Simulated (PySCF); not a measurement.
# SiH2 (SMILES [SiH2]) at NEVPT2(2,2)/SBKJC (core potential)

Aim: the energy change on altering one bond length of SiH2 at NEVPT2(2,2)/SBKJC (core potential), from 2 runs. The job is set up through a Python script.

The calculation is run with PySCF 2.14.0.

## (1) The molecule

SiH2: 3 atoms, total charge 0, spin state singlet. As SMILES, `[SiH2]`. Geometry: relaxed at PBE0-D4/def2-TZVP.

Bond lengths: Si1–H2 1.525 Å, Si1–H3 1.525 Å. Angles: H2–Si1–H3 91.2°.

## (2) The energy at NEVPT2(2,2)/SBKJC (core potential)

Contents of input.py:

```python
import numpy
from pyscf import gto, scf, mp, mcscf, mrpt

system = gto.M(
    atom='''
Si    -0.491200     0.468600    -0.213600
H      0.840300     0.578600     0.522500
H     -0.349100    -1.047200    -0.308900
''',
    charge=0,
    ecp={'Si': 'sbkjc'},
    basis='sbkjc',
    max_memory=1860,
    verbose=3,
)

mf = system.RHF()
mf.conv_tol = 1e-10
mf.kernel()
if not mf.converged:
    mf = mf.newton().run(mf.mo_coeff, mf.mo_occ)

pt = mp.MP2(scf.addons.convert_to_uhf(mf)).run()
noons, natorbs = mcscf.addons.make_natural_orbitals(pt)
print('natural occupations', numpy.round(noons[:40], 4))
cas = mcscf.CASSCF(mf, 2, 2)
cas.fix_spin_(ss=0.0)
cas.natorb = True
cas.kernel(natorbs)
e_pt2 = mrpt.NEVPT(cas).kernel()
e_final = cas.e_tot + e_pt2
print('E(%s) = %.9f' % ('NEVPT2', e_final))
```

Launch:

```console
$ OMP_NUM_THREADS=1 python input.py
```

The program printed:

```text
converged SCF energy = -4.79782724521946
E(UMP2) = -4.83778777219683  E_corr = -0.0399605269773668
E(SCS-UMP2) = -4.8444303879917  E_corr = -0.0466031427722374
natural occupations [1.9891e+00 1.9837e+00 1.9785e+00 1.7000e-02 1.2000e-02 1.1500e-02
 3.8000e-03 2.5000e-03 8.0000e-04 7.0000e-04 3.0000e-04 2.0000e-04]
CASSCF energy = -4.80333535691224
CASCI E = -4.80333535691224  E(CI) = -1.07855452344636  S^2 = 0.0000000
Sr    (-1)',   E = -0.00000000027147
Si    (+1)',   E = -0.00000000020250
Sijrs (0)  ,   E = -0.01407968717891
Sijr  (+1) ,   E = -0.00473470845423
Srsi  (-1) ,   E = -0.00548532967911
Srs   (-2) ,   E = -0.00331309139852
Sij   (+2) ,   E = -0.00284000816754
Sir   (0)' ,   E = -0.00554480267524
Nevpt2 Energy = -0.035997628027528
E(NEVPT2) = -4.839332985
```

Run time: 0.82 s. Hardware: 1 thread of Arm Neoverse V2, shared host; peak memory 0.12 GiB.

## (3) The distorted shape

Contents of input.py:

```python
import numpy
from pyscf import gto, scf, mp, mcscf, mrpt

system = gto.M(
    atom='''
Si    -1.143063     3.177146    -0.259569
H      1.373107     3.385015     1.131458
H     -0.659703    -1.978921    -0.583736
''',
    basis='sbkjc',
    verbose=3,
    unit='bohr',
    ecp={'Si': 'sbkjc'},
    max_memory=1860,
)

mf = system.RHF()
mf.conv_tol = 1e-10
mf.kernel()
if not mf.converged:
    mf = mf.newton().run(mf.mo_coeff, mf.mo_occ)

pt = mp.MP2(scf.addons.convert_to_uhf(mf)).run()
noons, natorbs = mcscf.addons.make_natural_orbitals(pt)
print('natural occupations', numpy.round(noons[:40], 4))
cas = mcscf.CASSCF(mf, 2, 2)
cas.fix_spin_(ss=0.0)
cas.natorb = True
cas.kernel(natorbs)
e_pt2 = mrpt.NEVPT(cas).kernel()
e_tot = cas.e_tot + e_pt2
print('E = %.10f Eh' % e_tot)
```

Launch:

```console
$ OMP_NUM_THREADS=1 python input.py
```

The program printed:

```text
converged SCF energy = -4.68531073254387
E(UMP2) = -4.74358152399841  E_corr = -0.0582707914545351
E(SCS-UMP2) = -4.75363010386066  E_corr = -0.0683193713167903
natural occupations [1.9862e+00 1.9764e+00 1.9216e+00 7.9700e-02 1.4900e-02 1.2600e-02
 3.6000e-03 2.6000e-03 1.1000e-03 7.0000e-04 4.0000e-04 2.0000e-04]
CASSCF energy = -4.74346349701461
CASCI E = -4.74346349701461  E(CI) = -1.02020000213205  S^2 = 0.0000000
Sr    (-1)',   E = -0.00000000000079
Si    (+1)',   E = 0.00000000000011
Sijrs (0)  ,   E = -0.02319696896789
Sijr  (+1) ,   E = -0.00094413448039
Srsi  (-1) ,   E = -0.00161612503623
Srs   (-2) ,   E = -0.00024391763455
Sij   (+2) ,   E = -0.00038228317693
Sir   (0)' ,   E = -0.00198169409351
Nevpt2 Energy = -0.028365123390178
E = -4.7718286204 Eh
```

Wall time 0.66 s (1 thread of Arm Neoverse V2, shared host); peak memory 0.12 GiB.

## (4) What came out

At NEVPT2(2,2)/SBKJC (core potential):

| quantity | value |
| --- | --- |
| first shape: total energy | -4.83933 Eh |
| first shape: dipole moment (Hartree–Fock density) | 1.11 D |
| first shape: HOMO energy (Hartree–Fock orbitals) | -9.05 eV |
| first shape: LUMO energy (Hartree–Fock orbitals) | -0.05 eV |
| first shape: HOMO–LUMO gap (Hartree–Fock orbitals) | 8.99 eV |
| distorted shape: total energy | -4.77183 Eh |
| distorted shape: dipole moment (Hartree–Fock density) | 2.60 D |
| distorted shape: HOMO energy (Hartree–Fock orbitals) | -8.06 eV |
| distorted shape: LUMO energy (Hartree–Fock orbitals) | -0.70 eV |
| distorted shape: HOMO–LUMO gap (Hartree–Fock orbitals) | 7.36 eV |
| energy change with the Si1–H3 bond stretched from 1.525 to 2.746 Å | 1.837 eV |

**Reading.** With the Si1–H3 bond stretched from 1.525 to 2.746 Å the energy rises by 1.84 eV (177 kJ/mol). The first shape isn't relaxed at this level, so the change isn't measured from a minimum. 
